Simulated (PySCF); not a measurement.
# C2HCl2F (SMILES FC=C(Cl)Cl) at MP2/6-31G(d) (spherical functions)

What is the vertical ionisation energy of C2HCl2F at MP2/6-31G* (spherical functions)? 

The calculation is run with PySCF 2.14.0.

## Step 1: The molecule

C2HCl2F: 6 atoms, total charge 0, spin state singlet. As SMILES, `FC=C(Cl)Cl`. The coordinates come from a GFN2-xTB relaxation.

Bond lengths: F1–C2 1.336 Å, C2–C3 1.329 Å, C3–Cl4 1.714 Å, C3–Cl5 1.714 Å, C2–H6 1.079 Å. Angles: F1–C2–C3 121.8°, C2–C3–Cl4 123.7°, C2–C3–Cl5 120.2°, Cl4–C3–Cl5 116.1°, F1–C2–H6 113.4°, C3–C2–H6 124.8°.

## Step 2: A single-point energy at MP2/6-31G(d) (spherical functions)

run.py reads:

```python
# ctk1b6630
from pyscf import gto, mp

system = gto.M(
    atom='''
F    0.377390  -1.455220   1.030310
C    0.337900  -0.177220   0.642990
C   -0.250130   0.193360  -0.490060
Cl  -1.011930  -0.900910  -1.567580
Cl  -0.276230   1.844560  -0.948520
H    0.823010   0.495430   1.332860
''',
    basis='6-31g*',
    verbose=3,
    max_memory=1860,
    charge=0,
)

calc0 = system.RHF()
calc0.conv_tol = 1e-10
calc0.kernel()
if not calc0.converged:
    calc0 = calc0.newton().run(calc0.mo_coeff, calc0.mo_occ)

pt = mp.MP2(calc0, frozen=13).run()
e_final = pt.e_tot
print('E(%s) = %.9f' % ('MP2', e_final))
```

Launch:

```sh
$ OMP_NUM_THREADS=1 python run.py
```

Standard output:

```text
converged SCF energy = -1094.66126555581
E(RMP2) = -1095.33876348392  E_corr = -0.677497928107529
E(SCS-RMP2) = -1095.31568675917  E_corr = -0.654421203360266
E(MP2) = -1095.338763484
```

Wall time 2.1 s (1 thread of Arm Neoverse V1, shared host); peak memory 0.18 GiB.

## Step 3: The doublet cation

input.py reads:

```python
from pyscf import gto, mp

mol = gto.M(
    atom='''
F      0.713164    -2.749967     1.947004
C      0.638538    -0.334897     1.215075
C     -0.472677     0.365397    -0.926079
Cl    -1.912271    -1.702473    -2.962297
Cl    -0.521999     3.485713    -1.792443
H      1.555263     0.936227     2.518740
''',
    unit='bohr',
    spin=1,
    charge=1,
    basis='6-31g*',
    verbose=4,
    max_memory=1860,
)

mf = mol.UHF()
mf.conv_tol = 1e-10
mf.kernel()
if not mf.converged:
    mf = mf.newton().run(mf.mo_coeff, mf.mo_occ)

pt = mp.MP2(mf, frozen=13).run()
e_tot = pt.e_tot
print('E(%s) = %.9f' % ('MP2', e_tot))
```

Launch:

```sh
$ OMP_NUM_THREADS=1 python input.py
```

Standard output:

```text
PySCF version 2.14.0

[... 106 lines left out ...]
converged SCF energy = -1094.32712466678  <S^2> = 0.75727169  2S+1 = 2.0072585
[... 1 line left out ...]
******** <class 'pyscf.mp.ump2.UMP2'> ********
nocc = (np.int64(15), np.int64(14)), nmo = (67, 67)
frozen orbitals 13
E(UMP2) = -1094.98534781968  E_corr = -0.658223152903062
E(SCS-UMP2) = -1094.96066036657  E_corr = -0.633535699784507
E_corr(same-spin) = -0.180383173499039
E_corr(oppo-spin) = -0.477839979404022
E(MP2) = -1094.985347820
```

It took 3.3 s on 1 thread of Arm Neoverse V1, shared host; peak memory 0.19 GiB.

## Step 4: What came out

Level: MP2/6-31G* (spherical functions), 13 core orbitals frozen.

| quantity | value |
| --- | --- |
| singlet C2HCl2F: total energy | -1095.33876 Eh |
| singlet C2HCl2F: dipole moment (Hartree–Fock density) | 1.56 D |
| singlet C2HCl2F: HOMO energy (Hartree–Fock orbitals) | -10.15 eV |
| singlet C2HCl2F: LUMO energy (Hartree–Fock orbitals) | 3.88 eV |
| singlet C2HCl2F: HOMO–LUMO gap (Hartree–Fock orbitals) | 14.03 eV |
| singlet C2HCl2F: correlation energy (13 core orbitals frozen) | -677.5 mEh |
| doublet cation: total energy | -1094.98535 Eh |
| doublet cation: HOMO energy (Hartree–Fock orbitals) (highest over α and β) | -18.06 eV |
| doublet cation: LUMO energy (Hartree–Fock orbitals) (lowest over α and β) | -7.98 eV |
| doublet cation: correlation energy (13 core orbitals frozen) | -658.2 mEh |
| doublet cation: ⟨S²⟩ of the reference determinant | 0.757 |
| vertical ionisation energy (to the doublet cation) | 9.617 eV |

In words: The vertical ionisation energy comes to 9.62 eV (928 kJ/mol). Mulliken charges (singlet C2HCl2F) of the mean-field density run from -0.39 on F1 to +0.34 on C2.
